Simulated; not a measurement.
Job for the program: U-CCSD(T)/cc-pVDZ on NH, 2S+1 = 3, a point of a bond scan (R = 3.334 Å).

Input:
```yaml
crystal:
  periodic: [false, false, false]
  atoms:
    - {symbol: N, position_ang: [-0.00000000, -0.00000000, -0.13023578]}
    - {symbol: H, position_ang: [0.00000000, 0.00000000, 3.20380025]}
basis:
  gaussian:
    orbitals: cc-pVDZ
magnetization: {spin_polarized: true, initial_magnetization: 2}
correlation: {method: ccsd_t, electrons: outside_noble_gas}
scf: {omitted_lower_state_checks: [cluster_reference]}
```

Output:

```
WARN dft: RAYON_NUM_THREADS=1 ignored (pool sized by the plan → 1); use --threads N
Functional definition: HF
these checks for a lower state are left out or cut short: cluster_reference
integrals: 0.00 GiB planned
181 factors; integrals over basis functions are off by at most 2.2e-4 eV
mean field: 0.04 GiB planned
mean field evaluation 1: about -1492.1142 eV, gradient 9.3e0 eV
mean field evaluation 2: about -1492.1146 eV, gradient 9.3e0 eV
mean field evaluation 4: about -1493.6443 eV, gradient 3.9e-1 eV
mean field evaluation 8: about -1493.6457 eV, gradient 2.2e-4 eV
mean field -1493.64574537 eV, -54.8904687127 hartree, gradient 1.5e-6 eV, S^2 3.001992; 0 other end points of the search recorded, 0 dependent functions left out
1 core orbitals not correlated
reference -1493.64574537 eV, -54.8904687127 hartree; 4, 2 occupied and 14, 16 virtual orbitals, 181 factors
second order -1.92731266 eV of doubles, -0.00000000 eV of singles
coupled cluster: 0.04 GiB planned
cycle   1  -2.27128546 eV  change   -3.4e-1 eV  update   2.8e-2
cycle   2  -2.36025806 eV  change   -8.9e-2 eV  update   8.1e-3
cycle   3  -2.36373877 eV  change   -3.5e-3 eV  update   1.9e-3
cycle   4  -2.36386160 eV  change   -1.2e-4 eV  update   3.8e-4
cycle   5  -2.36382290 eV  change    3.9e-5 eV  update   2.0e-4
cycle   6  -2.36381769 eV  change    5.2e-6 eV  update   1.6e-4
cycle   7  -2.36387337 eV  change   -5.6e-5 eV  update   1.4e-4
cycle   8  -2.36384590 eV  change    2.7e-5 eV  update   9.3e-5
cycle   9  -2.36382781 eV  change    1.8e-5 eV  update   7.0e-5
cycle  10  -2.36384804 eV  change   -2.0e-5 eV  update   6.1e-5
cycle  11  -2.36387833 eV  change   -3.0e-5 eV  update   5.4e-5
cycle  12  -2.36384517 eV  change    3.3e-5 eV  update   2.9e-5
cycle  13  -2.36384780 eV  change   -2.6e-6 eV  update   4.3e-6
cycle  14  -2.36385202 eV  change   -4.2e-6 eV  update   1.6e-6
coupled cluster: 0.04 GiB planned
perturbative correction -0.01724161 eV, -0.0006336173 hartree
Total energy: -1496.02683900 eV, -54.9779722897 hartree
Checks for a lower state left out: cluster_reference
```

The calculation finished and met its thresholds. Its determinant has ⟨S²⟩ = 3.00, a mixture of spin states.

Cost: roughly 0.9 core-seconds.
